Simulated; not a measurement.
Program: an electronic-structure code.

The input (input.yaml):

```yaml
crystal:
  periodic: [false, false, false]
  atoms:
    - { symbol: Si, position_ang: [0.0, 0.0, 0.0] }
    - { symbol: H, position_ang: [0.7956, 0.0, 1.4569] }
    - { symbol: C, position_ang: [2.003, 0.0, 0.5226] }
    - { symbol: H, position_ang: [2.3507, -1.0463, 0.3944] }
    - { symbol: H, position_ang: [2.0515, 0.5276, -0.4528] }
    - { symbol: H, position_ang: [2.655, 0.5187, 1.2561] }
    - { symbol: C, position_ang: [-0.8808, 1.5259, -0.6227] }
    - { symbol: H, position_ang: [-1.9334, 1.2723, -0.8671] }
    - { symbol: H, position_ang: [-0.8624, 2.3106, 0.1622] }
    - { symbol: H, position_ang: [-0.3704, 1.9025, -1.5336] }
    - { symbol: H, position_ang: [-0.6877, -1.1914, -0.4862] }
basis:
  gaussian: { orbitals: "6-31G*" }
hamiltonian:
  xc: b3lyp
  dispersion: d4
neb:
  order_check: false
  images: 9
  f_tol: 0.03
  max_iterations: 8
  final_atoms:
    - { symbol: Si, position_ang: [0.0, 0.0, 0.0] }
    - { symbol: H, position_ang: [0.7956, 0.0, 1.4569] }
    - { symbol: C, position_ang: [2.003, 0.0, 0.5226] }
    - { symbol: H, position_ang: [2.3507, -1.0463, 0.3944] }
    - { symbol: H, position_ang: [2.0515, 0.5276, -0.4528] }
    - { symbol: H, position_ang: [2.655, 0.5187, 1.2561] }
    - { symbol: C, position_ang: [-0.8808, 1.5259, -0.6227] }
    - { symbol: H, position_ang: [-1.9334, 1.2723, -0.8671] }
    - { symbol: H, position_ang: [-0.8624, 2.3106, 0.1622] }
    - { symbol: H, position_ang: [-0.3704, 1.9025, -1.5336] }
    - { symbol: H, position_ang: [-0.6877, -1.1914, -0.4862] }
  initial_path:
    images:
      - { positions_ang: [[0.0, 0.0, 0.0], [0.7956, 0.0, 1.4569], [2.003, 0.0, 0.5226], [2.3507, -1.0463, 0.3944], [2.0515, 0.5276, -0.4528], [2.655, 0.5187, 1.2561], [-0.8808, 1.5259, -0.6227], [-1.9334, 1.2723, -0.8671], [-0.8624, 2.3106, 0.1622], [-0.3704, 1.9025, -1.5336], [-0.6877, -1.1914, -0.4862]] }
      - { positions_ang: [[0.0, 0.0, 0.0], [0.7956, 0.0, 1.4569], [2.003, 0.0, 0.5226], [2.3507, -1.0463, 0.3944], [2.0515, 0.5276, -0.4528], [2.655, 0.5187, 1.2561], [-0.8808, 1.5259, -0.6227], [-1.9334, 1.2723, -0.8671], [-0.8624, 2.3106, 0.1622], [-0.3704, 1.9025, -1.5336], [-0.6877, -1.1914, -0.4862]] }
      - { positions_ang: [[0.0, 0.0, 0.0], [0.7956, 0.0, 1.4569], [2.003, 0.0, 0.5226], [2.3507, -1.0463, 0.3944], [2.0515, 0.5276, -0.4528], [2.655, 0.5187, 1.2561], [-0.8808, 1.5259, -0.6227], [-1.9334, 1.2723, -0.8671], [-0.8624, 2.3106, 0.1622], [-0.3704, 1.9025, -1.5336], [-0.6877, -1.1914, -0.4862]] }
      - { positions_ang: [[0.0, 0.0, 0.0], [0.7956, 0.0, 1.4569], [2.003, 0.0, 0.5226], [2.3507, -1.0463, 0.3944], [2.0515, 0.5276, -0.4528], [2.655, 0.5187, 1.2561], [-0.8808, 1.5259, -0.6227], [-1.9334, 1.2723, -0.8671], [-0.8624, 2.3106, 0.1622], [-0.3704, 1.9025, -1.5336], [-0.6877, -1.1914, -0.4862]] }
      - { positions_ang: [[0.0, 0.0, 0.0], [0.7956, 0.0, 1.4569], [2.003, 0.0, 0.5226], [2.3507, -1.0463, 0.3944], [2.0515, 0.5276, -0.4528], [2.655, 0.5187, 1.2561], [-0.8808, 1.5259, -0.6227], [-1.9334, 1.2723, -0.8671], [-0.8624, 2.3106, 0.1622], [-0.3704, 1.9025, -1.5336], [-0.6877, -1.1914, -0.4862]] }
      - { positions_ang: [[0.0, 0.0, 0.0], [0.7956, 0.0, 1.4569], [2.003, 0.0, 0.5226], [2.3507, -1.0463, 0.3944], [2.0515, 0.5276, -0.4528], [2.655, 0.5187, 1.2561], [-0.8808, 1.5259, -0.6227], [-1.9334, 1.2723, -0.8671], [-0.8624, 2.3106, 0.1622], [-0.3704, 1.9025, -1.5336], [-0.6877, -1.1914, -0.4862]] }
      - { positions_ang: [[0.0, 0.0, 0.0], [0.7956, 0.0, 1.4569], [2.003, 0.0, 0.5226], [2.3507, -1.0463, 0.3944], [2.0515, 0.5276, -0.4528], [2.655, 0.5187, 1.2561], [-0.8808, 1.5259, -0.6227], [-1.9334, 1.2723, -0.8671], [-0.8624, 2.3106, 0.1622], [-0.3704, 1.9025, -1.5336], [-0.6877, -1.1914, -0.4862]] }
      - { positions_ang: [[0.0, 0.0, 0.0], [0.7956, 0.0, 1.4569], [2.003, 0.0, 0.5226], [2.3507, -1.0463, 0.3944], [2.0515, 0.5276, -0.4528], [2.655, 0.5187, 1.2561], [-0.8808, 1.5259, -0.6227], [-1.9334, 1.2723, -0.8671], [-0.8624, 2.3106, 0.1622], [-0.3704, 1.9025, -1.5336], [-0.6877, -1.1914, -0.4862]] }
      - { positions_ang: [[0.0, 0.0, 0.0], [0.7956, 0.0, 1.4569], [2.003, 0.0, 0.5226], [2.3507, -1.0463, 0.3944], [2.0515, 0.5276, -0.4528], [2.655, 0.5187, 1.2561], [-0.8808, 1.5259, -0.6227], [-1.9334, 1.2723, -0.8671], [-0.8624, 2.3106, 0.1622], [-0.3704, 1.9025, -1.5336], [-0.6877, -1.1914, -0.4862]] }
      - { positions_ang: [[0.0, 0.0, 0.0], [0.7956, 0.0, 1.4569], [2.003, 0.0, 0.5226], [2.3507, -1.0463, 0.3944], [2.0515, 0.5276, -0.4528], [2.655, 0.5187, 1.2561], [-0.8808, 1.5259, -0.6227], [-1.9334, 1.2723, -0.8671], [-0.8624, 2.3106, 0.1622], [-0.3704, 1.9025, -1.5336], [-0.6877, -1.1914, -0.4862]] }
      - { positions_ang: [[0.0, 0.0, 0.0], [0.7956, 0.0, 1.4569], [2.003, 0.0, 0.5226], [2.3507, -1.0463, 0.3944], [2.0515, 0.5276, -0.4528], [2.655, 0.5187, 1.2561], [-0.8808, 1.5259, -0.6227], [-1.9334, 1.2723, -0.8671], [-0.8624, 2.3106, 0.1622], [-0.3704, 1.9025, -1.5336], [-0.6877, -1.1914, -0.4862]] }
  spring: -5.0
```

Run as:

```bash
$ dft run input.yaml --threads 1 --pin off --max-ram 2048MiB --backend cpu --events-out ev --progress --plain --runs-dir out
```

Problem. Does this input run?

Solution. The program refused the input.

```
Error: 2 input errors — fix all and re-run
  1. invalid value for `neb.spring`: must be finite and > 0; got -5 eV/Å²
  2. invalid value for `neb.final_atoms`: is identical to crystal.atoms — the two endpoints must differ for a path to exist
```

The B3LYP-D4/6-31G* path search behind this (11 atoms in its input) lasted 0.03 s of wall time on one thread of Arm Neoverse V2. The host was shared with other jobs. The program was a development build.
